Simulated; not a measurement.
Input file:

```yaml
crystal:
  periodic: [false, false, false]
  atoms:
    - {symbol: Si, position_ang: [0.000000, 0.000000, 0.000000]}
    - {symbol: Si, position_ang: [0.000000, 0.000000, 1.788000]}
basis:
  gaussian: {orbitals: def2-mTZVP}
magnetization: {spin_polarized: false}
hamiltonian: {xc: hf}
output: {forces: true, orbitals: {seedname: orbitals}}
```

```sh
$ dft run in.yaml --threads 1 --pin off --events-out ev --progress --plain --max-ram 2393MiB
```

Log:

```
364 factors; integrals over basis functions are off by at most 1.4e-3 eV
mean field evaluation 1: about -15717.8885 eV, gradient 8.0e0 eV
mean field evaluation 2: about -15717.8923 eV, gradient 8.0e0 eV
mean field evaluation 4: about -15718.1022 eV, gradient 5.5e-1 eV
mean field evaluation 8: about -15718.1044 eV, gradient 2.0e-5 eV
mean field evaluation 16: about -15718.0168 eV, gradient 5.5e-1 eV
mean field evaluation 32: about -15717.1528 eV, gradient 2.0e0 eV
mean field -15718.10435472 eV, -577.6296809222 hartree, gradient 1.5e-5 eV, S^2 0.000000; 3 other end points of the search recorded, 0 dependent functions left out
the calculation of the forces begins
reference -15718.10435472 eV, -577.6296809222 hartree; 14, 14 occupied and 30, 30 virtual orbitals, 364 factors
Total energy: -15718.10435472 eV, -577.6296809222 hartree
Atom 0 at     0.000000     0.000000     0.000000 Å, force    -0.000000     0.000000    -9.281695 eV/Å
Atom 1 at     0.000000     0.000000     1.788000 Å, force     0.000000    -0.000000     9.281695 eV/Å
Dipole moment:    -0.000000    -0.000000     0.000000 e Å
```

Forces (eV/Å):
```
Si   0.000  0.000 -9.282
Si   0.000  0.000  9.282
```

Ran on 1 thread of Arm Neoverse V1, shared host: 0.45 s wall, 0.07 GiB peak host memory.
